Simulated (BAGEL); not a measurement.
# UHF/6-31G(d) (density fitting with qzvpp-jkfit, spherical functions) run of AlNH3 (SMILES [NH2][AlH])

What is the energy change on altering one bond length of AlNH3 at UHF/6-31G* (density fitting with qzvpp-jkfit, spherical functions)? 

The results are computed with BAGEL 1.2.2.

### Step 1. The system as given

AlNH3: 5 atoms, total charge 0, spin state doublet. As SMILES, `[NH2][AlH]`. Geometry: relaxed at PBE0-D4/def2-TZVP. This is one conformer, not always the lowest.

Bond lengths: N1–Al2 1.774 Å, N1–H3 1.007 Å, N1–H4 1.009 Å, Al2–H5 1.604 Å. Angles: N1–Al2–H5 115.7°, Al2–N1–H3 125.4°, Al2–N1–H4 124.3°, H3–N1–H4 110.2°.

### Step 2. A single-point energy at UHF/6-31G(d) (density fitting with qzvpp-jkfit, spherical functions)

File input.json:

```json
{ "bagel" : [

{
  "title" : "molecule",
  "basis" : "6-31gs.json",
  "df_basis" : "qzvpp-jkfit",
  "angstrom" : "true",
  "geometry" : [
    { "atom" : "N", "xyz" : [   -0.116600,   -0.660800,    0.175100 ] },
    { "atom" : "Al", "xyz" : [    0.836600,    0.833900,    0.120800 ] },
    { "atom" : "H", "xyz" : [    0.148500,   -1.505300,    0.655500 ] },
    { "atom" : "H", "xyz" : [   -1.010300,   -0.782800,   -0.277400 ] },
    { "atom" : "H", "xyz" : [    0.191800,    2.041400,   -0.715400 ] }
  ]
},
{ "title" : "uhf", "nopen" : 1 },
{ "title" : "print", "file" : "orbitals.molden", "orbitals" : "true" }

]}
```

The basis set 6-31G* is read from a file made from the Basis Set Exchange's data (not shown).

Launch:

```bash
BAGEL_NUM_THREADS=1 BAGEL input.json > input.out
```

The log of the run:

```text
* using 1 threads per process

  ===============================================================
  ===============================================================

  *** Geometry ***

  { "atom" : "N", "xyz" : [     -0.220342,     -1.248731,      0.330891 ] },
  { "atom" : "Al", "xyz" : [      1.580945,      1.575843,      0.228279 ] },
  { "atom" : "H", "xyz" : [      0.280624,     -2.844605,      1.238715 ] },
  { "atom" : "H", "xyz" : [     -1.909190,     -1.479278,     -0.524210 ] },
  { "atom" : "H", "xyz" : [      0.362449,      3.857687,     -1.351910 ] },

  Number of auxiliary basis functions:      259

  Since a DF basis is specified, we compute 2- and 3-index integrals:
    o Being stored without compression. Storage requirement is 0.003 GB

  Number of basis functions:       38
  Number of electrons      :       23

    * METHOD: MOLECULE                             0.05

  *** Open-shell HF ***

  === Nuclear Repulsion ===
    46.2350920341

      * DIIS with orbital gradients will be used.

  === UHF iteration (6-31gs.json) ===
      0       -297.88153932          0.07896808           0.01
      1       -298.00516843          0.05341084           0.01
      2       -298.05347374          0.03403574           0.01
      3       -298.08464905          0.00205117           0.01
      4       -298.08543273          0.00065735           0.01
      5       -298.08558146          0.00021436           0.01
      6       -298.08561548          0.00006131           0.01
      7       -298.08562109          0.00002491           0.01
      8       -298.08562226          0.00000856           0.01
      9       -298.08562236          0.00000369           0.01
     10       -298.08562237          0.00000148           0.01
     11       -298.08562238          0.00000060           0.01
     12       -298.08562238          0.00000022           0.01
     13       -298.08562238          0.00000015           0.01
     14       -298.08562238          0.00000006           0.01
     15       -298.08562238          0.00000002           0.01
     16       -298.08562238          0.00000001           0.01
     17       -298.08562238          0.00000001           0.01
    * SCF iteration converged.

    * S^2 (UHF) is 0.7544

    * Permanent dipole moment:
           (    0.030869,     0.416546,    -0.146416) a.u.

    * METHOD: UHF                                  0.29

    * METHOD: PRINT                                0.00

  ===============================================================
```

Wall time 0.5 s (1 thread of Arm Neoverse V1, shared host).

### Step 3. The distorted shape at the same level

File hf.json:

```json
{ "bagel" : [

{
  "title" : "molecule",
  "basis" : "6-31gs.json",
  "df_basis" : "qzvpp-jkfit",
  "angstrom" : "true",
  "geometry" : [
    { "atom" : "N", "xyz" : [       0.399227,      -1.626775,       0.844043 ] },
    { "atom" : "Al", "xyz" : [       1.352427,      -0.132075,       0.789743 ] },
    { "atom" : "H", "xyz" : [       0.664327,      -2.471275,       1.324443 ] },
    { "atom" : "H", "xyz" : [      -0.494473,      -1.748775,       0.391543 ] },
    { "atom" : "H", "xyz" : [       0.191800,       2.041400,      -0.715400 ] }
  ]
},

{ "title" : "uhf", "nopen" : 1 },

{ "title" : "print", "file" : "orbitals.molden", "orbitals" : "true" }

]}
```

The basis set 6-31G* is read from a file made from the Basis Set Exchange's data (not shown).

Launch:

```bash
BAGEL_NUM_THREADS=1 BAGEL hf.json > hf.out
```

The log of the run:

```text
* using 1 threads per process

  ===============================================================
  ===============================================================

  *** Geometry ***

  { "atom" : "N", "xyz" : [      0.754430,     -3.074159,      1.595010 ] },
  { "atom" : "Al", "xyz" : [      2.555717,     -0.249586,      1.492398 ] },
  { "atom" : "H", "xyz" : [      1.255396,     -4.670033,      2.502835 ] },
  { "atom" : "H", "xyz" : [     -0.934419,     -3.304706,      0.739909 ] },
  { "atom" : "H", "xyz" : [      0.362449,      3.857687,     -1.351910 ] },

  Number of auxiliary basis functions:      259

  Since a DF basis is specified, we compute 2- and 3-index integrals:
    o Being stored without compression. Storage requirement is 0.003 GB

  Number of basis functions:       38
  Number of electrons      :       23

    * METHOD: MOLECULE                             0.05

  *** Open-shell HF ***

  === Nuclear Repulsion ===
    43.8913451790

      * DIIS with orbital gradients will be used.

  === UHF iteration (6-31gs.json) ===
      0       -297.80144199          0.07974568           0.01
      1       -297.93027929          0.05528974           0.01
      2       -297.98427038          0.03547790           0.01
      3       -298.01930364          0.00217350           0.01
      4       -298.02139809          0.00067853           0.01
      5       -298.02200943          0.00018902           0.01
      6       -298.02219501          0.00010617           0.01
      7       -298.02230454          0.00008893           0.01
      8       -298.02240908          0.00006207           0.01
      9       -298.02248951          0.00001760           0.01
     10       -298.02249213          0.00000587           0.01
     11       -298.02249220          0.00000292           0.01
     12       -298.02249220          0.00000143           0.01
     13       -298.02249220          0.00000037           0.01
     14       -298.02249220          0.00000022           0.01
     15       -298.02249220          0.00000016           0.01
     16       -298.02249220          0.00000011           0.01
     17       -298.02249220          0.00000005           0.01
     18       -298.02249220          0.00000002           0.01
     19       -298.02249220          0.00000001           0.01
     20       -298.02249220          0.00000001           0.01
    * SCF iteration converged.

    * S^2 (UHF) is 0.9308

    * Permanent dipole moment:
           (    0.286284,     0.635994,    -0.089678) a.u.

    * METHOD: UHF                                  0.34

    * METHOD: PRINT                                0.00

  ===============================================================
```

Run time: 0.56 s. Hardware: 1 thread of Arm Neoverse V1, shared host.

### Step 4. Outcome

Level: UHF/6-31G* (density fitting with qzvpp-jkfit, spherical functions).

| quantity | value |
| --- | --- |
| first shape: total energy | -298.08562 Eh |
| first shape: dipole moment | 1.12 D |
| first shape: ⟨S²⟩ | 0.754 |
| distorted shape: total energy | -298.02249 Eh |
| distorted shape: dipole moment | 1.79 D |
| distorted shape: ⟨S²⟩ | 0.931 |
| energy change with the Al2–H5 bond stretched from 1.604 to 2.887 Å | 1.718 eV |

**Reading.** With the Al2–H5 bond stretched from 1.604 to 2.887 Å the energy rises by 1.72 eV (40 kcal/mol). The first shape isn't relaxed at this level, so the change isn't measured from a minimum. ⟨S²⟩ (distorted shape) is 0.93 where a pure doublet has 0.75: the reference is spin-contaminated.
